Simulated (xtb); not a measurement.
C2H5O2, charge +1, singlet, at the geometry of the source list, atoms displaced at random by about 0.05 Å a coordinate; GFN1-xTB with ALPB(cs2) (xtb).

Input for xtb:
```
$ xtb mol.xyz --gfn 1 --chrg 1 --opt --alpb cs2 --json

# file mol.xyz
9

C     -0.16951838     0.64770817    -0.02482396
O      0.04668463     1.74468630    -0.09641649
O     -1.32036830     0.06708311    -0.12425716
H     -1.95847613     0.74689549    -0.08029088
C      0.99588423    -0.45961271    -0.04056029
H      1.90856759     0.04522107    -0.02556014
H      0.88569699    -1.00908047     0.80560364
H      0.90727412    -1.14033007    -1.05112654
H     -1.46879197    -0.76861326     0.54969494
```

The log (banner, timings and long lists left out):

```
   ID    Z sym.   atoms
    1    6 C      1, 5
    2    8 O      2, 3
    3    1 H      4, 6-9

           -------------------------------------------------
          |                Calculation Setup                |
           -------------------------------------------------

           -------------------------------------------------
          |                 G F N 1 - x T B                 |
           -------------------------------------------------

      * Solvation model:               ALPB
        Solvent                        cs2
        Parameter file                 internal GFN1-xTB/ALPB
        Dielectric constant                2.6400E+00
        Reference state                gsolv [1 M gas/solution]
        Free energy shift                  5.5033E-03 Eh       3.4534E+00 kcal/mol
        Temperature                        2.9815E+02 K
        Density                            1.2600E+00 kg/L
        Solvent mass                       7.6140E+01 g/mol
        Interaction kernel             P16
        Born radius scaling (c1)           1.3403E+00
        Born radii integrator          GBOBC
        Born offset                        0.0000E+00 a0       0.0000E+00 AA
        H-bond correction              false
        Ion screening                  false
        Surface tension                    1.0000E-05 Eh       1.5569E+01 dyn/cm
        Grid points                               230 per atom

          ...................................................
          :                      SETUP                      :
          :.................................................:
          :  # basis functions                  26          :
          :  # atomic orbitals                  26          :
          :  # shells                           18          :
          :  # electrons                        24          :
          :  # halogen bonds                     0          :
          :  max. iterations                   250          :
          :  Hamiltonian                  GFN1-xTB          :
          :  restarted?                      false          :
          :  GBSA solvation                   true          :
          :  PC potential                    false          :
          :  electronic temp.          300.0000000     K    :
          :  accuracy                    1.0000000          :
          :  -> integral cutoff          0.2500000E+02      :
          :  -> integral neglect         0.1000000E-07      :
[...]
 * total energy  :   -15.8563058 Eh     change       -0.9550834E-03 Eh
 * total energy  :   -15.8566585 Eh     change       -0.3527577E-03 Eh
 * total energy  :   -15.8567890 Eh     change       -0.1304662E-03 Eh
 * total energy  :   -15.8568379 Eh     change       -0.4889948E-04 Eh
 * total energy  :   -15.8568573 Eh     change       -0.1939588E-04 Eh
 * total energy  :   -15.8568749 Eh     change       -0.1760064E-04 Eh
 * total energy  :   -15.8568898 Eh     change       -0.1492808E-04 Eh
 * total energy  :   -15.8569243 Eh     change       -0.3448235E-04 Eh
 * total energy  :   -15.8569452 Eh     change       -0.2086900E-04 Eh
 * total energy  :   -15.8569598 Eh     change       -0.1466297E-04 Eh
 * total energy  :   -15.8569664 Eh     change       -0.6514387E-05 Eh
 * total energy  :   -15.8569706 Eh     change       -0.4272321E-05 Eh
   *** GEOMETRY OPTIMIZATION CONVERGED AFTER 17 ITERATIONS ***
         :: total energy             -15.856970627111 Eh    ::
[...]
        23                          0.1647456               4.4830
       ...                                ...                  ...
        26                          0.8182648              22.2661
      -------------------------------------------------------------
                  HL-Gap            0.2242225 Eh            6.1014 eV
             Fermi-level           -0.5353514 Eh          -14.5677 eV

  Mulliken/CM5 charges         n(s)   n(p)   n(d)
     1C     0.59970  0.63784   1.066  2.334  0.000
     2O    -0.32188 -0.37473   1.700  4.622  0.000
     3O    -0.49316 -0.83047   1.704  4.789  0.000
     4H     0.46540  0.63091   0.535  0.000  0.000
     5C    -0.09877 -0.23847   1.023  3.075  0.000
     6H     0.13251  0.18667   0.867  0.000  0.000
     7H     0.12537  0.17941   0.875  0.000  0.000
     8H     0.12869  0.18333   0.871  0.000  0.000
     9H     0.46215  0.62552   0.538  0.000  0.000

Wiberg/Mayer (AO) data.
largest (>0.10) Wiberg bond orders for each atom

 ---------------------------------------------------------------------------
     #   Z sym  total        # sym  WBO       # sym  WBO       # sym  WBO
 ---------------------------------------------------------------------------
     1   6 C    3.737 --     2 O    2.037     5 C    1.066     3 O    0.574
     2   8 O    2.265 --     1 C    2.037     3 O    0.100
     3   8 O    2.246 --     9 H    0.770     4 H    0.768     1 C    0.574
                             2 O    0.100
     4   1 H    0.789 --     3 O    0.768
     5   6 C    3.962 --     1 C    1.066     6 H    0.949     8 H    0.934
                             7 H    0.931
     6   1 H    0.981 --     5 C    0.949
     7   1 H    0.983 --     5 C    0.931
     8   1 H    0.983 --     5 C    0.934
     9   1 H    0.788 --     3 O    0.770
 ---------------------------------------------------------------------------

Topologies differ in total number of bonds
Writing topology from bond orders to xtbtopo.mol

 dipole moment from electron density (au)
     X       Y       Z
  -1.5704  -1.0266   0.4990  total (Debye):    4.935

optimized geometry written to: xtbopt.xyz

           -------------------------------------------------
          | TOTAL ENERGY              -15.856970627111 Eh   |
          | GRADIENT NORM               0.000786439943 Eh/α |
          | HOMO-LUMO GAP               6.101405030249 eV   |
           -------------------------------------------------

normal termination of xtb
```
